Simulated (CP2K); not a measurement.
# PM6 run of AlSiH4O (SMILES [AlH][O][SiH3])

Aim: the vertical electron affinity of AlSiH4O at PM6, from 2 runs. 

The results are computed with CP2K 2026.2.

2 further runs of the same task are left out: 1 that didn't finish, 1 set aside as unsound or not needed.

### 1 The structure to begin with

AlSiH4O: 7 atoms, total charge 0, spin state doublet. SMILES: `[AlH][O][SiH3]`. The coordinates come from a PBE0-D4/def2-TZVP relaxation. This is one conformer, not always the lowest.

Bond lengths: Al1–O2 1.689 Å, O2–Si3 1.627 Å, Al1–H4 1.609 Å, Si3–H5 1.487 Å, Si3–H6 1.487 Å, Si3–H7 1.488 Å. Angles: Al1–O2–Si3 169.6°, O2–Al1–H4 116.0°, O2–Si3–H5 110.0°, O2–Si3–H6 110.2°, O2–Si3–H7 110.3°, H5–Si3–H6 108.8°, H5–Si3–H7 108.7°, H6–Si3–H7 108.8°.

### 2 A single-point energy at PM6

Input file calc.inp:

```
&GLOBAL
  PROJECT calc
  RUN_TYPE ENERGY
  PRINT_LEVEL MEDIUM
&END

&FORCE_EVAL
  METHOD QS
  &DFT
    MULTIPLICITY 2
    SPIN_POLARIZED T
    &QS
      METHOD PM6
      EPS_DEFAULT 1.0E-10
      &SE
        &COULOMB
          CUTOFF [angstrom] 50
          RC_RANGE [angstrom] 0
        &END
        &EXCHANGE
          CUTOFF [angstrom] 50
          RC_RANGE [angstrom] 0
        &END
      &END
    &END
    # cluster boundary conditions
    &POISSON
      PERIODIC NONE
      POISSON_SOLVER ANALYTIC
    &END
    &SCF
      SCF_GUESS ATOMIC
      EPS_SCF 1.0E-07
      MAX_SCF 50
      &OT
        MINIMIZER DIIS
        PRECONDITIONER FULL_ALL
      &END
      &OUTER_SCF
        EPS_SCF 1.0E-07
        MAX_SCF 8
      &END
    &END
    &PRINT
      &MOMENTS
        PERIODIC F
        REFERENCE COM
        MAX_MOMENT 1
      &END
      &MO_CUBES
        NLUMO 1
        NHOMO -1
        WRITE_CUBE F
      &END
      &HIRSHFELD OFF
      &END
    &END
  &END
  &SUBSYS
    &CELL
      ABC 20.6 19 19
      PERIODIC NONE
    &END
    &COORD
      Al    -1.643700    -1.503700    -0.201100
      O     -0.403000    -0.368600    -0.047300
      Si     0.870900     0.567400     0.335800
      H     -2.580100    -1.352800    -1.500200
      H      1.204400     1.463600    -0.802700
      H      0.554900     1.401200     1.526200
      H      2.057800    -0.275200     0.643500
    &END
    &TOPOLOGY
      &CENTER_COORDINATES
      &END
    &END
  &END
&END
```

Command:

```console
$ OMP_NUM_THREADS=1 cp2k.psmp -i calc.inp > calc.out 2>&1
```

Standard output:

```text
CP2K| version string:                                       CP2K version 2026.2
[...]
 GLOBAL| Method name                                                        CP2K
[...]
 GLOBAL| Run type                                                         ENERGY
[...]
                             - Atoms:                                          7
[...]
                             - Spherical basis functions:                     26
[...]
 Number of electrons:                                                          9
[...]
     1 OT DIIS     0.15E+00    0.0     0.13487595       -14.0996695148 -1.41E+01
[...]
     9 OT DIIS     0.15E+00    0.0     0.00000008       -17.2699157037 -1.40E-11
  *** SCF run converged in     9 steps ***
  Core-core repulsion energy [eV]:                            593.91510238170599
  Core Hamiltonian energy [eV]:                              -762.66233118168668
  Two-electron integral energy [eV]:                         -602.38215316887238
  Electronic energy [eV]:                                   -1063.85340776612293
  Total energy [eV]:                                         -469.93830538441682
  Atomic reference energy [eV]:                               468.37273775904794
  Heat of formation [kcal/mol]:                               -36.10284996931367
[...]
 SE_DIPOLE| Moment [Debye]          1.50110970       1.58894867      -0.05973352
 SE_DIPOLE| Derivative [a.u.]       0.00000000       0.00000000       0.00000000
 *** WARNING in qs_scf_post_se.F:140 :: Printing of MO cube files not ***
 *** implemented for Semi-Empirical method.                           ***
 ENERGY| Total FORCE_EVAL ( QS ) energy [hartree]            -17.269915703724497
[...]
```

It took 0.86 s on 1 thread of Arm Neoverse V2, shared host.

### 3 The singlet anion, same level

Input file molecule.inp:

```
&GLOBAL
    PROJECT_NAME molecule
    RUN_TYPE ENERGY
    PRINT_LEVEL MEDIUM
&END GLOBAL

&FORCE_EVAL
    METHOD Quickstep
    &DFT
        CHARGE -1
        # Quickstep
        &QS
            METHOD PM6
            EPS_DEFAULT 1.0E-10
            &SE
                &COULOMB
                    CUTOFF [angstrom] 50
                    RC_RANGE [angstrom] 0
                &END COULOMB
                &EXCHANGE
                    CUTOFF [angstrom] 50
                    RC_RANGE [angstrom] 0
                &END EXCHANGE
            &END SE
        &END QS
        &POISSON
            PERIODIC NONE
            POISSON_SOLVER ANALYTIC
        &END POISSON
        &SCF
            SCF_GUESS ATOMIC
            EPS_SCF 1.0E-07
            MAX_SCF 50
            &OT
                MINIMIZER DIIS
                PRECONDITIONER FULL_ALL
            &END OT
            &OUTER_SCF
                EPS_SCF 1.0E-07
                MAX_SCF 8
            &END OUTER_SCF
        &END SCF
        &PRINT
            &MOMENTS
                PERIODIC F
                REFERENCE COM
                MAX_MOMENT 1
            &END MOMENTS
            &MO_CUBES
                NLUMO 1
                NHOMO -1
                WRITE_CUBE F
            &END MO_CUBES
            &HIRSHFELD OFF
            &END HIRSHFELD
        &END PRINT
    &END DFT
    # atoms, cell and kinds
    &SUBSYS
        # vacuum box
        &CELL
            ABC 20.6 19 19
            PERIODIC NONE
        &END CELL
        &COORD
            Al    -1.643700    -1.503700    -0.201100
            O     -0.403000    -0.368600    -0.047300
            Si     0.870900     0.567400     0.335800
            H     -2.580100    -1.352800    -1.500200
            H      1.204400     1.463600    -0.802700
            H      0.554900     1.401200     1.526200
            H      2.057800    -0.275200     0.643500
        &END COORD
        &TOPOLOGY
            &CENTER_COORDINATES
            &END CENTER_COORDINATES
        &END TOPOLOGY
    &END SUBSYS
&END FORCE_EVAL
```

Command:

```console
$ OMP_NUM_THREADS=1 cp2k.psmp molecule.inp > molecule.out
```

Standard output:

```text
CP2K| version string:                                       CP2K version 2026.2
[...]
 GLOBAL| Method name                                                        CP2K
[...]
 GLOBAL| Run type                                                         ENERGY
[...]
                             - Atoms:                                          7
[...]
                             - Spherical basis functions:                     26
[...]
 Number of electrons:                                                         18
[...]
     1 OT DIIS     0.15E+00    0.0     0.24782339       -14.1441841442 -1.41E+01
[...]
    15 OT DIIS     0.15E+00    0.0     0.00000006       -17.3133111583 -6.04E-13
  *** SCF run converged in    15 steps ***
  Core-core repulsion energy [eV]:                            593.91510238170599
  Core Hamiltonian energy [eV]:                              -780.08133536978187
  Two-electron integral energy [eV]:                         -569.90584553847737
  Electronic energy [eV]:                                   -1065.03425813902049
  Total energy [eV]:                                         -471.11915575731450
  Atomic reference energy [eV]:                               468.37273775904794
  Heat of formation [kcal/mol]:                               -63.33390863334767
[...]
 SE_DIPOLE| Moment [Debye]         -2.85540565      -2.37775861      -0.56829484
 SE_DIPOLE| Derivative [a.u.]       0.00000000       0.00000000       0.00000000
 *** WARNING in qs_scf_post_se.F:140 :: Printing of MO cube files not ***
 *** implemented for Semi-Empirical method.                           ***
 ENERGY| Total FORCE_EVAL ( QS ) energy [hartree]            -17.313311158329910
[...]
```

Run time: 0.6 s. Hardware: 1 thread of Arm Neoverse V2, shared host.

### 4 Outcome

Level: PM6.

```
                                         quantity           value
                    doublet AlSiH4O: total energy    -17.26992 Eh
                   doublet AlSiH4O: dipole moment          2.19 D
               doublet AlSiH4O: heat of formation  -36.1 kcal/mol
                      singlet anion: total energy    -17.31331 Eh
                 singlet anion: heat of formation  -63.3 kcal/mol
vertical electron affinity (to the singlet anion)        1.181 eV
```

**Reading.** At fixed nuclei the extra electron is bound by 1.18 eV (27 kcal/mol). A minimal valence basis can't be trusted even for the sign of an electron affinity.
